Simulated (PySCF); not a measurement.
# BH3O− (SMILES [BH2-]O): levels of theory compared

We compute a comparison of 4 runs (U-r2SCAN/STO-3G, UCCSDT/STO-3G, UCCSD(T)/STO-3G, FCI/STO-3G) of BH3O−. Input form: a Python script.

Program for the calculation: PySCF 2.14.0.

8 further runs of the same task are left out: 8 set aside as unsound or not needed.

## Step 1: Starting point

BH3O−: 5 atoms, total charge -1, spin state doublet. SMILES: `[BH2-]O`. The B1–H3 distance was set to 1.521 Å, away from the relaxed value.

Bond lengths: B1–O2 1.527 Å, B1–H4 1.267 Å, O2–H5 0.963 Å. Angles: B1–O2–H5 108.2°, O2–B1–H4 111.8°. A long bond or contact: B1–H3 1.521 Å.

## Step 2: A single-point energy at U-r2SCAN/STO-3G (run 1)

The input, input.py:

```python
from pyscf import gto, dft

mol = gto.M(
    atom='''
B   -0.677011  -0.039549   0.069362
O    0.136659   1.249321   0.169262
H    0.033680  -1.207330   0.735040
H   -0.941821  -0.335479  -1.133618
H    0.974649   1.111641  -0.283888
''',
    basis='sto-3g',
    charge=-1,
    spin=1,
    max_memory=1860,
    verbose=4,
)

calc0 = dft.UKS(mol, xc='r2scan')
calc0.grids.level = 5
calc0.conv_tol = 1e-10
calc0.kernel()
if not calc0.converged:
    calc0 = calc0.newton().run(calc0.mo_coeff, calc0.mo_occ)

energy = calc0.e_tot
print('E = %.10f Eh' % energy)
```

Started as:

```
$ OMP_NUM_THREADS=1 python input.py
```

What it wrote:

```text
PySCF version 2.14.0

[... 57 lines left out ...]
WARN: HOMO -0.0619445642089634 >= LUMO -0.0619445642089637
[... 46 lines left out ...]
converged SCF energy = -100.22757570274  <S^2> = 0.75327475  2S+1 = 2.0032721
E = -100.2275757027 Eh
```

Wall time 4.5 s (1 thread of Intel Xeon 6975P-C (Granite Rapids), shared host); peak memory 0.19 GiB.

## Step 3: The energy at UCCSDT/STO-3G (run 2)

The input, calc.py:

```python
from pyscf import gto, scf, cc

mol = gto.Mole()
mol.atom = '''
B     -0.677011    -0.039549     0.069362
O      0.136659     1.249321     0.169262
H      0.033680    -1.207330     0.735040
H     -0.941821    -0.335479    -1.133618
H      0.974649     1.111641    -0.283888
'''
mol.charge = -1
mol.basis = 'sto-3g'
mol.verbose = 3
mol.max_memory = 1860
mol.spin = 1
mol.build()

mf = scf.UHF(mol)
mf.conv_tol = 1e-10
mf.kernel()
if not mf.converged:
    mf = mf.newton().run(mf.mo_coeff, mf.mo_occ)

mycc = cc.CCSDT(mf, frozen=2)
mycc.kernel()
energy = mycc.e_tot
print('Final energy', energy)
```

Started as:

```
$ OMP_NUM_THREADS=1 python calc.py
```

What it wrote:

```text
converged SCF energy = -99.7001529945705  <S^2> = 0.75740299  2S+1 = 2.0073893
_make_eris_incore_UCCSDT

WARN: A large `blksize_v_aaa` is being used, which may cause large memory consumption
      for storing contraction intermediates. If memory is sufficient, consider using
      `pyscf.cc.uccsdt_highm.UCCSDT` instead.

WARN: A large `blksize_v_aab` is being used, which may cause large memory consumption
      for storing contraction intermediates. If memory is sufficient, consider using
      `pyscf.cc.uccsdt_highm.UCCSDT` instead.

UCCSDT converged
E(UCCSDT) = -99.79685591086223   E_corr = -0.0967029162917571
E_corr(same-spin) = -0.00625337224241801
E_corr(oppo-spin) = -0.0904495440493391
Final energy -99.79685591086223
```

Wall time 1.6 s (1 thread of Intel Xeon 6975P-C (Granite Rapids), shared host); peak memory 0.1 GiB.

Run 3 isn't shown in full; the table further down has it.

## Step 4: A single-point energy at FCI/STO-3G (run 4)

The input, start.xyz:

```xyz
5
BH3O
B     -0.677011    -0.039549     0.069362
O      0.136659     1.249321     0.169262
H      0.033680    -1.207330     0.735040
H     -0.941821    -0.335479    -1.133618
H      0.974649     1.111641    -0.283888
```

The input, job.py:

```python
from pyscf import gto, mcscf

mol = gto.M(
    atom='start.xyz',
    spin=1,
    charge=-1,
    max_memory=1860,
    verbose=3,
    basis='sto-3g',
)

mf = mol.ROHF()
mf.conv_tol = 1e-10
mf.kernel()
if not mf.converged:
    mf = mf.newton().run(mf.mo_coeff, mf.mo_occ)

cas = mcscf.CASCI(mf, mf.mo_coeff.shape[-1] - 2, (mol.nelec[0] - 2, mol.nelec[1] - 2))  # full CI above the frozen core
cas.fix_spin_(ss=0.75)
cas.kernel()
e_tot = cas.e_tot
print('E = %.10f Eh' % e_tot)
```

Started as:

```
$ OMP_NUM_THREADS=1 python job.py
```

What it wrote:

```text
converged SCF energy = -99.6990099179014
CASCI E = -99.7968084364253  E(CI) = -35.4939657354518  S^2 = 0.7500000
E = -99.7968084364 Eh
```

Wall time 2 s (1 thread of Intel Xeon 6975P-C (Granite Rapids), shared host); peak memory 0.14 GiB.

## Step 5: Overview of the runs

| run | level | integration grid | frozen core orbitals | energy (Eh) | HOMO energy (eV) | LUMO energy (eV) | ⟨S²⟩ | wall time |
| --- | --- | --- | --- | --- | --- | --- | --- | --- |
| 1 | U-r2SCAN/STO-3G | 5 | – | -100.227576 | 7.92 | 12.80 | 0.753 | 4.5 s |
| 2 | UCCSDT/STO-3G | – | 2 | -99.796856 | 2.54 | 18.65 | 0.757 | 1.6 s |
| 3 | UCCSD(T)/STO-3G | – | 2 | -99.796517 | 2.54 | 18.65 | 0.757 | 1.1 s |
| 4 | FCI/STO-3G | – | 2 | -99.796808 | – | – | – | 2 s |

## Step 6: Summary of results

```
                                          quantity         value
                               run 4: total energy  -99.79681 Eh
run 4: correlation energy (2 core orbitals frozen)     -97.8 mEh
```

**Reading.** Against full CI in this basis: UCCSDT -0.0 mEh; UCCSD(T) +0.3 mEh. In runs 1, 2, 3, 4 the HOMO lies above zero, so the outermost electron may be held by the basis alone. In runs 1, 2, 3, 4 the basis is minimal, so the values are rough. All runs together took 9.2 s, the longest 4.5 s.
